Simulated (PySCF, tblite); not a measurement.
# C₃H₆O₂: deprotonation

Aim: compute the deprotonation of C₃H₆O₂ (`COC(C)=O`).

Computed with tblite 0.8.0 and PySCF 2.14.0 and routines of our own; the level stands in each step. Atoms count from 0.

## (1) The starting structure

11 atoms, charge 0, multiplicity 1; geometry from: start built from the parent or by distance geometry.

## (2) Optimising the geometry with GFN2-xTB

What the job is given:

```
{"job": {"kind": "relax", "xc": "GFN2-xTB", "basis": "xTB"}, "charge": 0, "multiplicity": 1}
C      1.922400     0.070600     0.162400
O      0.537700    -0.067200     0.501400
C     -0.480500     0.032700    -0.381000
C     -1.875200    -0.134700     0.134100
O     -0.265300     0.289800    -1.582800
H      2.022400     0.614000    -0.803100
H      2.372500     0.625100     1.005400
H      2.425300    -0.900600     0.104100
H     -2.459500    -0.774800    -0.552900
H     -2.302500     0.893800     0.230800
H     -1.886300    -0.643500     1.129800
```

The run is started by

```sh
$ OMP_NUM_THREADS=1 python redox_run.py task.json out
```

The driver reads the jobs from task.json and runs them one after another.

What it wrote:

```text
step      E/eV     max force
  0    -479.19052    3.697
  1    -479.25293    3.969
  2    -479.35354    0.542
  3    -479.37606    0.391
  4    -479.41349    0.316
  5    -479.41916    0.285
  6    -479.43746    0.275
  7    -479.44236    0.286
  8    -479.44810    0.222
  9    -479.45145    0.143
 10    -479.45416    0.119
 11    -479.45528    0.069
 12    -479.45581    0.057
 13    -479.45607    0.040
 14    -479.45624    0.026
 15    -479.45632    0.017
 16    -479.45635    0.012
 17    -479.45636    0.012
 18    -479.45638    0.010
 19    -479.45639    0.007
```

Along the way:

```csv
step,energy from step 0 (eV),largest force (eV/Å)
0,0.0000,3.6972
1,-0.0624,3.9691
2,-0.1630,0.5422
3,-0.1855,0.3915
4,-0.2230,0.3163
5,-0.2286,0.2847
6,-0.2469,0.2748
7,-0.2518,0.2862
8,-0.2576,0.2217
9,-0.2609,0.1427
10,-0.2636,0.1188
11,-0.2648,0.0688
12,-0.2653,0.0574
13,-0.2656,0.0404
14,-0.2657,0.0263
15,-0.2658,0.0168
16,-0.2658,0.0124
17,-0.2658,0.0122
18,-0.2659,0.0102
19,-0.2659,0.0073
```

Close pairs (by a distance rule), those that changed most:

```csv
bond,before (Å),after (Å),change (Å)
C2–O4,1.248,1.202,-0.046
C3–H10,1.118,1.085,-0.033
C3–H9,1.118,1.088,-0.030
C0–H5,1.112,1.092,-0.021
C3–H8,1.106,1.086,-0.020
C0–H6,1.105,1.089,-0.016
O1–C2,1.351,1.339,-0.012
C0–O1,1.432,1.422,-0.011
```

The next job starts from the end point, and lists it.

## (3) Harmonic vibrations with GFN2-xTB

What the job is given:

```
{"job": {"kind": "ir", "xc": "GFN2-xTB", "basis": "xTB"}, "charge": 0, "multiplicity": 1}
C      1.852225     0.071841     0.175568
O      0.488327    -0.097846     0.539312
C     -0.434626     0.039542    -0.421587
C     -1.819553    -0.137341     0.141461
O     -0.179107     0.287406    -1.569331
H      1.919727     0.600860    -0.776887
H      2.331211     0.643674     0.968711
H      2.325875    -0.907104     0.083794
H     -2.417207    -0.729347    -0.545751
H     -2.283037     0.842690     0.235428
H     -1.772987    -0.609035     1.117354
```

What it wrote:

```text
mode    cm-1     km/mol
  1     -25.8      1.87
  2      -4.8      0.21
  3     187.3      8.15
  4     284.5     12.23
  5     415.6      9.42
  6     578.7     16.11
  7     631.6      7.41
  8     874.9     30.31
  9     994.5      8.73
 10    1006.9     33.43
 11    1063.2     16.34
 12    1120.1     10.20
 13    1140.5     80.02
 14    1204.6    332.73
 15    1365.7     32.96
 16    1381.7     20.67
 17    1441.6     11.27
 18    1447.0      6.96
 19    1448.3      5.42
 20    1462.2      7.68
 21    1783.6    461.97
 22    2984.2     16.64
 23    2989.5     13.34
 24    3018.3     12.38
 25    3029.1      3.58
 26    3053.7      2.67
 27    3071.0      9.74
ZPE 227.343  H(298)-E 247.014  G(298)-E 146.640 kJ/mol  S 336.66 J/(mol K)
```

Which atoms move in the most intense modes:

```csv
cm⁻¹,km/mol,atoms
875,30.3,"O1 32 %, O4 14 %, C3 11 %"
1007,33.4,"H9 31 %, C2 21 %, C3 18 %, H10 15 %"
1140,80.0,"H6 25 %, H5 23 %, C0 18 %, C2 12 %"
1205,332.7,"C2 48 %, O1 24 %"
1366,33.0,"H9 26 %, H8 25 %, H10 24 %, C3 20 %"
1382,20.7,"H5 36 %, H6 30 %, H7 18 %"
1784,462.0,"C2 63 %, O4 35 %"
2984,16.6,"H7 78 %, H5 13 %"
```

## (4) Optimising the geometry at PBE0-D3(BJ)/ma-def2-SVP

The job, as its differences from that of step 3:

```diff
@@ -1,2 +1,2 @@
-{"job": {"kind": "ir", "xc": "GFN2-xTB", "basis": "xTB"}, "charge": 0, "multiplicity": 1}
+{"job": {"xc": "PBE0", "basis": "ma-def2-SVP", "d3": "d3bj", "grid": 1, "kind": "geom"}, "charge": 0, "multiplicity": 1}
 C      1.852225     0.071841     0.175568
```

What it wrote:

```text
step   0  E = -267.90320431  max force = 0.010792
step   1  E = -267.90418672  max force = 0.002545
step   2  E = -267.90471385  max force = 0.004555
step   3  E = -267.90414080  max force = 0.005704
step   4  E = -267.90494190  max force = 0.001438
step   5  E = -267.90498008  max force = 0.000906
step   6  E = -267.90500937  max force = 0.000212
step   7  E = -267.90501198  max force = 0.000049
optimisation converged
```

Wall time 33 s (1 thread of Arm Neoverse V2, shared host).

Along the way: (the energy doesn't fall at every step)

```csv
step,energy from step 0 (eV),largest force component (eV/Å)
0,0.0000,0.5549
1,-0.0267,0.1309
2,-0.0411,0.2342
3,-0.0255,0.2933
4,-0.0473,0.0739
5,-0.0483,0.0466
6,-0.0491,0.0109
7,-0.0492,0.0025
```

Distances of close pairs at the start and the end, largest changes first:

```csv
bond,before (Å),after (Å),change (Å)
C3–H10,1.085,1.099,+0.014
C3–H9,1.088,1.101,+0.012
C3–H8,1.086,1.096,+0.009
C0–H7,1.091,1.100,+0.009
C0–H5,1.092,1.100,+0.008
C0–H6,1.089,1.096,+0.007
C2–C3,1.505,1.499,-0.006
C0–O1,1.422,1.418,-0.004
```

The final coordinates are the input of the step that follows.

```csv
at the end point,value
point group (found at 0.08 Å tolerance),C1
"rotational constants (GHz, main isotopes)","10.323, 4.186, 3.095"
dipole moment (D),1.94
```

## (5) Harmonic vibrations (C₃H₆O₂): PBE0-D3(BJ)/ma-def2-SVP

What the job is given:

```
{"job": {"xc": "PBE0", "basis": "ma-def2-SVP", "d3": "d3bj", "grid": 2, "kind": "hessian"}, "charge": 0, "multiplicity": 1}
C      1.819645     0.310862     0.127145
O      0.463365     0.242810     0.535715
C     -0.410255    -0.209202    -0.374415
C     -1.811109    -0.206911     0.159651
O     -0.083410    -0.553505    -1.481549
H      1.933708     0.979563    -0.738827
H      2.378568     0.702314     0.984890
H      2.194557    -0.685667    -0.148806
H     -2.466364    -0.754923    -0.526583
H     -2.164123     0.831933     0.246727
H     -1.845744    -0.651197     1.163707
```

What it wrote:

```text
coarse grid: 9152 points
cycle   1  E = -267.7251962404  dE =  6.454e-01  |g| = 8.122e-01  |ddm| = 3.514e+00
cycle   2  E = -267.4239887160  dE =  3.012e-01  |g| = 1.498e+00  |ddm| = 2.725e+00
cycle   3  E = -267.8448817203  dE = -4.209e-01  |g| = 2.335e-01  |ddm| = 2.097e+00
cycle   4  E = -267.8549076689  dE = -1.003e-02  |g| = 7.283e-02  |ddm| = 2.772e-01
cycle   5  E = -267.8557948031  dE = -8.871e-04  |g| = 1.901e-02  |ddm| = 6.642e-02
cycle   6  E = -267.8558769114  dE = -8.211e-05  |g| = 3.554e-03  |ddm| = 2.042e-02
cycle   7  E = -267.8558796391  dE = -2.728e-06  |g| = 6.950e-04  |ddm| = 4.666e-03
final grid: 88272 points
cycle   8  E = -267.9049905253  dE = -9.552e-06  |g| = 1.167e-02  |ddm| = 4.216e-02
cycle   9  E = -267.9049532796  dE =  3.725e-05  |g| = 1.831e-02  |ddm| = 2.652e-02
cycle  10  E = -267.9050164632  dE = -6.318e-05  |g| = 2.202e-03  |ddm| = 1.771e-02
cycle  11  E = -267.9050173821  dE = -9.189e-07  |g| = 3.667e-04  |ddm| = 2.232e-03
cycle  12  E = -267.9050174083  dE = -2.621e-08  |g| = 7.983e-05  |ddm| = 3.857e-04
cycle  13  E = -267.9050174097  dE = -1.350e-09  |g| = 1.438e-05  |ddm| = 1.101e-04
cycle  14  E = -267.9050174097  dE = -4.638e-11  |g| = 3.908e-06  |ddm| = 2.181e-05
converged SCF energy = -267.9050174097

mode    cm-1
  1      34.9
  2     134.7
  3     186.9
  4     283.7
  5     429.6
  6     612.9
  7     662.6
  8     888.1
  9     995.1
 10    1052.8
 11    1115.4
 12    1173.4
 13    1204.6
 14    1306.2
 15    1389.2
 16    1438.0
 17    1446.7
 18    1458.9
 19    1463.4
 20    1475.4
 21    1862.1
 22    3069.0
 23    3080.3
 24    3166.9
 25    3174.2
 26    3204.8
 27    3215.4
ZPE 236.412  H(298)-E 255.136  G(298)-E 159.254 kJ/mol  S 321.59 J/(mol K)
```

It took 3.5 min on 1 thread of Arm Neoverse V2, shared host; peak memory 1.7 GiB.

Zero-point energy 236.41 kJ/mol (xTB gave 227.34).

## (6) Single point (C₃H₆O₂): wB97X-D3(BJ)/ma-def2-TZVP

Geometry: PBE0-D3(BJ)/ma-def2-SVP.

The job, as its differences from that of step 5:

```diff
@@ -1,2 +1,2 @@
-{"job": {"xc": "PBE0", "basis": "ma-def2-SVP", "d3": "d3bj", "grid": 2, "kind": "hessian"}, "charge": 0, "multiplicity": 1}
+{"job": {"kind": "sp", "xc": "wB97X", "basis": "ma-def2-TZVP", "d3": "d3bj", "grid": 2}, "charge": 0, "multiplicity": 1}
 C      1.819645     0.310862     0.127145
```

What it wrote:

```text
coarse grid: 9152 points
cycle   1  E = -268.4273269414  dE =  8.215e-01  |g| = 9.161e-01  |ddm| = 2.305e+00
cycle   2  E = -268.3568401490  dE =  7.049e-02  |g| = 1.185e+00  |ddm| = 1.353e+00
cycle   3  E = -268.5862203202  dE = -2.294e-01  |g| = 1.138e-01  |ddm| = 7.838e-01
cycle   4  E = -268.5879585309  dE = -1.738e-03  |g| = 6.152e-02  |ddm| = 8.308e-02
cycle   5  E = -268.5886059593  dE = -6.474e-04  |g| = 9.485e-03  |ddm| = 4.276e-02
cycle   6  E = -268.5886314572  dE = -2.550e-05  |g| = 3.352e-03  |ddm| = 1.418e-02
cycle   7  E = -268.5886353401  dE = -3.883e-06  |g| = 9.488e-04  |ddm| = 5.579e-03
final grid: 88272 points
cycle   8  E = -268.5844826825  dE = -4.262e-05  |g| = 6.368e-03  |ddm| = 4.058e-02
cycle   9  E = -268.5844820582  dE =  6.244e-07  |g| = 6.734e-03  |ddm| = 6.689e-03
cycle  10  E = -268.5844890885  dE = -7.030e-06  |g| = 4.530e-04  |ddm| = 3.300e-03
cycle  11  E = -268.5844891165  dE = -2.795e-08  |g| = 2.943e-04  |ddm| = 4.711e-04
cycle  12  E = -268.5844891311  dE = -1.459e-08  |g| = 8.008e-05  |ddm| = 2.279e-04
cycle  13  E = -268.5844891324  dE = -1.304e-09  |g| = 1.999e-05  |ddm| = 6.026e-05
converged SCF energy = -268.5844891324
```

It took 11 s on 1 thread of Arm Neoverse V2, shared host; peak memory 0.69 GiB.

## (7) Optimising the geometry with GFN2-xTB

This step treats C3H5O2−, `C=C([O-])OC`.

What the job is given:

```
{"job": {"kind": "relax", "xc": "GFN2-xTB", "basis": "xTB"}, "charge": -1, "multiplicity": 1}
C      1.835900     0.304700     0.121900
O      0.452600     0.251500     0.512700
C     -0.392800    -0.216800    -0.371200
C     -1.813600    -0.192300     0.139000
O     -0.086600    -0.557300    -1.470200
H      1.922700     0.977800    -0.747600
H      2.379000     0.708100     0.973900
H      2.206000    -0.676700    -0.143800
H     -2.155100     0.825100     0.245500
H     -1.855100    -0.653900     1.169000
```

What it wrote:

```text
step      E/eV     max force
  0    -468.24203    5.287
  1    -468.50060    3.308
  2    -468.63662    0.652
  3    -468.67731    0.601
  4    -468.72367    0.706
  5    -468.77097    0.783
  6    -468.83202    0.962
  7    -468.93186    1.538
  8    -469.06246    1.772
  9    -469.26409    2.055
 10    -469.42397    1.562
 11    -469.64551    1.337
 12    -469.87860    1.441
 13    -469.92678    2.040
 14    -469.97890    1.619
 15    -470.03996    0.622
 16    -470.06332    0.520
 17    -470.10859    0.275
 18    -470.11282    0.197
 19    -470.11570    0.168
 20    -470.11769    0.156
 21    -470.12033    0.142
 22    -470.12266    0.186
 23    -470.12477    0.215
 24    -470.12683    0.180
 25    -470.12885    0.115
 26    -470.13020    0.090
 27    -470.13104    0.084
 28    -470.13188    0.098
 29    -470.13310    0.106
 30    -470.13477    0.142
 31    -470.13642    0.125
 32    -470.13771    0.127
 33    -470.13911    0.134
 34    -470.14103    0.127
 35    -470.14317    0.167
 36    -470.14501    0.145
 37    -470.14623    0.116
 38    -470.14712    0.111
 39    -470.14809    0.103
 40    -470.14913    0.105
 41    -470.15013    0.114
 42    -470.15122    0.103
 43    -470.15251    0.113
 44    -470.15397    0.122
 45    -470.15563    0.119
 46    -470.15738    0.123
 47    -470.15903    0.084
 48    -470.15997    0.168
 49    -470.16091    0.059
 50    -470.16118    0.045
 51    -470.16143    0.044
 52    -470.16175    0.063
 53    -470.16233    0.076
 54    -470.16284    0.099
 55    -470.16333    0.100
 56    -470.16390    0.086
 57    -470.16470    0.088
 58    -470.16593    0.129
 59    -470.16771    0.159
 60    -470.16995    0.169
 61    -470.17233    0.118
 62    -470.17409    0.111
 63    -470.17495    0.174
 64    -470.17671    0.158
 65    -470.17848    0.144
 66    -470.18202    0.127
 67    -470.18326    0.094
 68    -470.18418    0.045
 69    -470.18434    0.022
 70    -470.18441    0.021
 71    -470.18447    0.022
 72    -470.18449    0.009
```

The steps of the relaxation: (not every step is listed)

```csv
step,energy from step 0 (eV),largest force (eV/Å)
0,0.0000,5.2865
1,-0.2586,3.3082
2,-0.3946,0.6524
3,-0.4353,0.6008
4,-0.4816,0.7057
5,-0.5289,0.7828
6,-0.5900,0.9621
7,-0.6898,1.5378
8,-0.8204,1.7719
13,-1.6848,2.0399
18,-1.8708,0.1967
23,-1.8827,0.2145
28,-1.8899,0.0981
33,-1.8971,0.1345
38,-1.9051,0.1108
43,-1.9105,0.1128
48,-1.9179,0.1681
53,-1.9203,0.0759
58,-1.9239,0.1286
63,-1.9329,0.1740
67,-1.9412,0.0936
68,-1.9422,0.0454
69,-1.9423,0.0222
70,-1.9424,0.0213
71,-1.9424,0.0217
72,-1.9425,0.0090
```

Close pairs (by a distance rule), those that changed most:

```csv
bond,before (Å),after (Å),change (Å)
O1–C2,1.310,1.477,+0.167
C2–C3,1.510,1.349,-0.161
C2–O4,1.191,1.247,+0.057
C3–H9,1.129,1.076,-0.053
C0–O1,1.438,1.386,-0.052
C0–H7,1.082,1.101,+0.019
C0–H6,1.088,1.101,+0.013
C0–H5,1.103,1.101,-0.002
```

The end geometry stands in the next job.

## (8) Harmonic vibrations with GFN2-xTB

What the job is given:

```
{"job": {"kind": "ir", "xc": "GFN2-xTB", "basis": "xTB"}, "charge": -1, "multiplicity": 1}
C      1.886508     0.095600     0.142377
O      0.618778    -0.091520     0.671131
C     -0.482782     0.149086    -0.282760
C     -1.683669    -0.051455     0.297086
O     -0.173263     0.489125    -1.442013
H      1.782937     0.391595    -0.913159
H      2.424198     0.885518     0.690160
H      2.474106    -0.833547     0.203696
H     -2.591577     0.083598    -0.266103
H     -1.762269    -0.347692     1.328767
```

What it wrote:

```text
mode    cm-1     km/mol
  1     102.9      3.13
  2     170.0      1.83
  3     319.5      6.67
  4     432.4     13.55
  5     497.7     82.74
  6     609.0      0.26
  7     618.2      4.52
  8     655.9     22.11
  9     691.5    243.57
 10    1006.6     48.65
 11    1082.0    121.05
 12    1141.3     34.76
 13    1149.2      3.68
 14    1222.2    159.62
 15    1375.8     13.92
 16    1432.0     73.01
 17    1473.6      0.34
 18    1503.7     21.77
 19    1787.6    586.23
 20    2813.6    174.08
 21    2846.4     14.16
 22    2860.3    197.93
 23    3075.8     69.69
 24    3094.4    189.14
ZPE 191.173  H(298)-E 208.806  G(298)-E 116.137 kJ/mol  S 310.81 J/(mol K)
```

Hardware: 1 thread of Arm Neoverse V2, shared host.

Which atoms move in the most intense modes:

```csv
cm⁻¹,km/mol,atoms
498,82.7,"H8 36 %, C3 25 %, H9 25 %, C2 12 %"
692,243.6,"O1 36 %, C2 32 %"
1082,121.0,"C0 44 %, O1 40 %"
1222,159.6,"C2 30 %, O4 22 %, H8 19 %, C3 17 %"
1788,586.2,"C2 67 %, C3 18 %, O4 13 %"
2814,174.1,"H6 50 %, H7 42 %"
2860,197.9,"H7 43 %, H6 37 %, H5 18 %"
3094,189.1,"H9 47 %, H8 43 %"
```

## (9) Relaxing the molecule at PBE0-D3(BJ)/ma-def2-SVP

This step treats C3H5O2−, `C=C([O-])OC`.

The job, as its differences from that of step 8:

```diff
@@ -1,2 +1,2 @@
-{"job": {"kind": "ir", "xc": "GFN2-xTB", "basis": "xTB"}, "charge": -1, "multiplicity": 1}
+{"job": {"xc": "PBE0", "basis": "ma-def2-SVP", "d3": "d3bj", "grid": 1, "kind": "geom"}, "charge": -1, "multiplicity": 1}
 C      1.886508     0.095600     0.142377
```

What it wrote:

```text
step   0  E = -267.29657116  max force = 0.029152
step   1  E = -267.29849662  max force = 0.003059
step   2  E = -267.29870380  max force = 0.005245
step   3  E = -267.29878124  max force = 0.001793
step   4  E = -267.29880472  max force = 0.000929
step   5  E = -267.29881111  max force = 0.001761
step   6  E = -267.29882834  max force = 0.000397
step   7  E = -267.29883621  max force = 0.000326
optimisation converged
```

Run time: 28 s. Hardware: 1 thread of Arm Neoverse V2, shared host.

The steps of the relaxation:

```csv
step,energy from step 0 (eV),largest force component (eV/Å)
0,0.0000,1.4991
1,-0.0524,0.1573
2,-0.0580,0.2697
3,-0.0601,0.0922
4,-0.0608,0.0478
5,-0.0610,0.0906
6,-0.0614,0.0204
7,-0.0616,0.0168
```

Close pairs (by a distance rule), those that changed most:

```csv
bond,before (Å),after (Å),change (Å)
O1–C2,1.477,1.436,-0.041
C2–C3,1.349,1.383,+0.034
C3–H9,1.076,1.091,+0.015
C3–H8,1.077,1.091,+0.014
C0–H7,1.101,1.112,+0.011
C0–H6,1.101,1.106,+0.005
C0–H5,1.101,1.104,+0.003
C2–O4,1.247,1.246,-0.002
```

The end geometry stands in the next job.

```csv
at the end point,value
point group (found at 0.08 Å tolerance),C1
"rotational constants (GHz, main isotopes)","10.471, 4.407, 3.169"
```

(Part 1 of 3 ends here.)
